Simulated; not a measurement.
Input (r2SCAN/def2-TZVPD):

Input:
```yaml
crystal:
  periodic: [false, false, false]
  atoms:
    - {symbol: Si, position_ang: [-0.00000000, -0.00000000, -0.55379892]}
    - {symbol: O, position_ang: [0.00000000, 0.00000000, 0.96914810]}
basis:
  gaussian:
    orbitals: def2-TZVPD
hamiltonian:
  xc: {name: r2SCAN}
total_charge: 1
magnetization: {spin_polarized: true, initial_magnetization: 1}
output: {forces: true}
```

Output:

```
WARN dft: RAYON_NUM_THREADS=1 ignored (pool sized by the plan → 1); use --threads N
Functional definition: r2SCAN
integrals: 0.02 GiB planned
459 factors; their error is unknown
mean field: 0.22 GiB planned
mean field evaluation 1: about -9881.3225 eV, gradient 9.1e1 eV
mean field evaluation 2: about -9654.4880 eV, gradient 1.5e2 eV
mean field evaluation 4: about -9908.7915 eV, gradient 3.0e1 eV
mean field evaluation 8: about -9912.6325 eV, gradient 2.5e-1 eV
mean field evaluation 16: about -9912.6313 eV, gradient 6.6e-4 eV
mean field evaluation 32: about -9911.9959 eV, gradient 1.3e0 eV
mean field -9912.63133176 eV, -364.2824824193 hartree, gradient 3.2e-5 eV, S^2 0.762223; 4 other end points of the search recorded, 0 dependent functions left out
the calculation of the forces begins
reference -9912.63134352 eV, -364.2824828514 hartree; 11, 10 occupied and 72, 73 virtual orbitals, 459 factors
Total energy: -9912.63134352 eV, -364.2824828514 hartree
Atom 0 at    -0.000000    -0.000000    -0.553799 Å, force    -0.000000    -0.000000     0.294685 eV/Å
Atom 1 at     0.000000     0.000000     0.969148 Å, force     0.000000     0.000000    -0.294685 eV/Å
Dipole moment:    -0.000000     0.000000    -0.924751 e Å
```
